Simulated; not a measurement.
The input, for the program:

```yaml
crystal:
  periodic: [false, false, false]
  atoms:
    - {symbol: W, position_ang: [0.000000, 0.000000, 0.000000]}
    - {symbol: H, position_ang: [0.000000, 0.000000, 1.679200]}
basis:
  gaussian: {orbitals: def2-SVP}
total_charge: 1
magnetization: {spin_polarized: true, initial_magnetization: 0}
hamiltonian: {xc: {name: B2PLYP}}
correlation: {electrons: outside_noble_gas}
```

```sh
$ dft run in.yaml --threads 1 --pin off --events-out ev --progress --plain --max-ram 2393MiB
```

Log:

```
372 factors; integrals over basis functions are off by at most 9.9e-4 eV
mean field evaluation 1: about -1817.3384 eV, gradient 1.9e1 eV
mean field evaluation 2: about -1817.3387 eV, gradient 1.9e1 eV
mean field evaluation 4: about -1819.0986 eV, gradient 1.4e0 eV
mean field evaluation 8: about -1819.1103 eV, gradient 2.9e-2 eV
mean field evaluation 16: about -1819.3532 eV, gradient 1.6e0 eV
mean field evaluation 32: about -1821.9833 eV, gradient 1.8e0 eV
mean field evaluation 64: about -1819.8422 eV, gradient 1.7e0 eV
mean field evaluation 96: about -1819.1103 eV, gradient 2.9e-2 eV
mean field evaluation 128: about -1822.1071 eV, gradient 1.1e0 eV
mean field evaluation 160: about -1822.0610 eV, gradient 2.9e-1 eV
mean field -1822.14329213 eV, -66.9625308928 hartree, gradient 5.9e-9 eV, S^2 1.994192; 12 other end points of the search recorded, 0 dependent functions left out
4 core orbitals not correlated: weight in the atoms' cores, before any rotation towards them, 0.999 or more for the frozen orbitals, at most 0.000 for the correlated occupied ones
reference -1822.14340799 eV, -66.9625351506 hartree; 3, 3 occupied and 30, 30 virtual orbitals, 372 factors
second order -2.57261675 eV of doubles, -0.00000000 eV of singles
Total energy: -1822.83801452 eV, -66.9880614695 hartree
```

Ran on 1 thread of Arm Neoverse V2, shared host: 15 s wall, 0.1 GiB peak host memory.
